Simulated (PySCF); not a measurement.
Gas-phase reaction: t-C2H2Cl2 + C4H10 (isobutane) = 2 C2H3Cl + 2 CH3

Energies from PySCF (xtb for GFN2), thermal terms from the rigid-rotor harmonic-oscillator model, ideal gas at 1 bar. † marks an energy on the PBE0/def2-TZVP geometry and frequencies; other levels use their own. 6-31G* has spherical d functions here. Open shells (unrestricted): CH3 (multiplicity 2); the rest are closed-shell singlets. GFN2 has no spin-polarisation term. B3LYP is the form with VWN-RPA correlation. The harmonic model lacks anharmonicity and excited electronic states, which grow with temperature; levels with a mode under 35 cm⁻¹ are left out. Internal rotation in C4H10 (isobutane) is treated as a harmonic vibration of one conformer, which makes the entropy rough.

ΔH° and ΔS° at 298 K: B3LYP/def2-TZVP† 420 kJ, 333 J/K; GFN2-xTB 654 kJ, 332 J/K; HF/6-31G* 331 kJ, 343 J/K.

**Question.** With the heat capacities included, give log10 K (1 bar) at 500, 1400, 1600, 1800, 2500 K from B3LYP/def2-TZVP†, GFN2-xTB, HF/6-31G*.

**Answer.** 
| T (K) | B3LYP/def2-TZVP† | GFN2-xTB | HF/6-31G* |
|---|---|---|---|
| 500 | -26.3 | -50.9 | -16.5 |
| 1400 | 1.9 | -6.8 | 5.9 |
| 1600 | 3.8 | -3.8 | 7.5 |
| 1800 | 5.3 | -1.5 | 8.6 |
| 2500 | 8.4 | 3.6 | 11.1 |
